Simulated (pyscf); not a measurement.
**Four-centre exchange: `[CH3][AlH][CH3]` + `[ClH]` → `[CH4]` + `[CH3][AlH][Cl]`**

Gas phase, singlet surface, charge 0. Bonds broken: C1–Al2, H4–Cl11. Bonds formed: C1–H4, Al2–Cl11. Optimised with ωB97X-D3(BJ)/def2-SVP in PySCF.

Transition state (Å):

```xyz
12

C      0.8418     0.2147    -0.9315
Al    -0.7062    -0.6981     0.0558
C     -1.0022    -0.0618     1.8763
H     -0.6955     0.7171    -1.3143
H      1.1677    -0.3310    -1.8310
H      1.5799     0.0044    -0.1320
H     -0.9510    -2.1782    -0.4500
H     -2.0095    -0.3196     2.2446
H     -0.8903     1.0328     1.9524
H     -0.2790    -0.5152     2.5776
Cl    -2.1119     0.7601    -1.3704
H      0.9709     1.2955    -1.1206
```

One imaginary mode, 666i cm⁻¹; descent along it reached the two sides named, in the forms told below.

```tsv
bond	change	reactant side (Å)	saddle	product side
C1–Al2	breaks	1.974	2.050	2.8
H4–Cl11	breaks	1.288	1.418	2.8
C1–H4	forms	2.8	1.662	1.104
Al2–Cl11	forms	2.7	2.477	2.126
```

Electronic energies relative to the separated reactants (kcal/mol):

| level | barrier | reaction energy | reverse barrier |
|---|---|---|---|
| ωB97X-D3(BJ)/def2-TZVP | -2.0 | -44.8 | 42.8 |
| PBE/def2-TZVP | -3.9 | -42.5 | 38.7 |
| r²SCAN/def2-TZVP | -4.5 | -44.6 | 40.1 |
| B3LYP-D3(BJ)/def2-TZVP | -0.7 | -44.2 | 43.5 |
| PBE0-D3(BJ)/def2-TZVP | -3.7 | -43.3 | 39.6 |
| M06-2X/def2-TZVP | -0.8 | -44.3 | 43.5 |
| ωB97M-D3(BJ)/def2-TZVP | 0.2 | -43.4 | 43.6 |
| HF/def2-TZVP | 15.0 | -47.4 | 62.4 |

With ωB97M-D3(BJ)/def2-TZVP energies and thermal terms (ideal gas, 1 atm, RRHO with modes under 100 cm⁻¹ raised to 100, one conformer, R ln 2 for chiral ones without a mode under 150 cm⁻¹), in kcal/mol:

```tsv
T (K)	ΔH‡	ΔG‡	ΔH	ΔG
298	-0.2	10.2	-41.0	-40.2
600	-0.3	20.7	-41.9	-39.0
900	0.0	31.2	-42.7	-37.4
1200	0.4	41.6	-43.3	-35.5
```

On the reactant side the descent ends in an adduct with a Al–Cl contact, 8.3 kcal/mol under the separated species and 6.3 kcal/mol under the saddle at ωB97X-D3(BJ)/def2-TZVP. At ωB97X-D3(BJ), PBE, r²SCAN, B3LYP-D3(BJ), PBE0-D3(BJ), M06-2X the saddle lies under the separated reactants, which points to a path from their complex (located at ωB97X-D3(BJ) alone). What is counted as formed (Al–Cl) is already present as a longer contact in the reactant adduct; forming that adduct is a step of its own. One saddle was located; it need not be the lowest between these sides.
